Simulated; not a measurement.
What each rung costs, and what it gives

Saddle point of C$_{2}$H$_{5}$ClF (charge -1), closed shell ([C₂H₅F ([CH3][CH2][F]) + Cl]⁻ → [C₂H₅Cl ([CH3][CH2][Cl]) + F]⁻; bonds formed: C2–Cl4; bonds broken: F1–C2), PBE0-D4/def2-TZVPD structure:

```json
{"atom": "F1", "x (Å)": "-1.1053", "y (Å)": "-1.7715", "z (Å)": "0.5580"}
{"atom": "C2", "x (Å)": "-0.0493", "y (Å)": "0.0094", "z (Å)": "0.6094"}
{"atom": "C3", "x (Å)": "0.1090", "y (Å)": "0.0520", "z (Å)": "-0.8735"}
{"atom": "Cl4", "x (Å)": "0.9908", "y (Å)": "1.8320", "z (Å)": "1.1556"}
{"atom": "H5", "x (Å)": "0.5953", "y (Å)": "-0.6113", "z (Å)": "1.2015"}
{"atom": "H6", "x (Å)": "-0.9707", "y (Å)": "0.3257", "z (Å)": "1.0603"}
{"atom": "H7", "x (Å)": "1.1638", "y (Å)": "0.0330", "z (Å)": "-1.1540"}
{"atom": "H8", "x (Å)": "-0.3350", "y (Å)": "0.9593", "z (Å)": "-1.2874"}
{"atom": "H9", "x (Å)": "-0.3988", "y (Å)": "-0.8286", "z (Å)": "-1.2700"}
```

Barriers are electronic and count from the start structure reached by relaxing down the imaginary mode.

Basis: as named in each row; cores frozen in the correlated methods. B3LYP uses VWN-RPA correlation. Extrapolation: Hartree–Fock as exp(−7.88 √X), correlation as X^−2.97.

Times are rough, for one single point on 4 threads of a shared host (Oxide Virtual Turin-like).

The estimate by CCSD(T) at an estimated basis limit (MP2 extrapolated from triple and quadruple zeta, plus CCSD(T) − MP2 in triple zeta) is 137.8 kJ/mol.

```tsv
method	basis	time (s)	barrier (kJ/mol)	method less estimate
HF	STO-3G	under 1	553.9	416.1
SPW92	def2-SVP	under 1	128.0	-9.7
PBE-D4	STO-3G	under 1	287.5	149.8
B3LYP-D4	6-31G	under 1	156.1	18.3
PBE0-D4	def2-SVP	under 1	154.8	17.0
PBE-D4	def2-SVP	under 1	126.5	-11.2
SPW92	def2-TZVPPD	under 1	103.7	-34.1
PBE-D4	def2-TZVPPD	1	102.4	-35.4
BLYP-D4	def2-TZVPPD	1	96.6	-41.1
wB97M-V	def2-SVP	2	162.6	24.9
PBE0-D4	def2-TZVPPD	2	132.2	-5.6
BHLYP-D4	def2-TZVPPD	2	149.6	11.8
CAM-B3LYP-D4	def2-TZVPPD	2	136.7	-1.1
CCSD(T)	def2-SVP	2	164.8	27.0
B3LYP-D4	def2-TZVPPD	2	122.1	-15.7
r2SCAN-D4	def2-TZVPPD	2	116.1	-21.7
r2SCAN0-D4	def2-TZVPPD	2	138.7	0.9
PBE-QIDH	def2-TZVPPD	2	144.1	6.3
RPA on PBE	def2-TZVPPD	3	125.6	-12.2
B2PLYP	def2-TZVPPD	3	127.8	-10.0
wB97X-V	def2-TZVPPD	4	142.2	4.4
wB97M-V	def2-TZVPPD	4	137.3	-0.5
B97M-V	def2-TZVPPD	4	128.7	-9.1
MP2	def2-QZVPPD	13	137.7	0.0
CCSD(T)	def2-TZVPPD	63	136.9	-0.9
```

All methods are single points on the PBE0-D4 structures.

The T1 diagnostic stays at or below 0.018.

Labels in which every atom is bracketed show which atoms are joined, not bond orders.
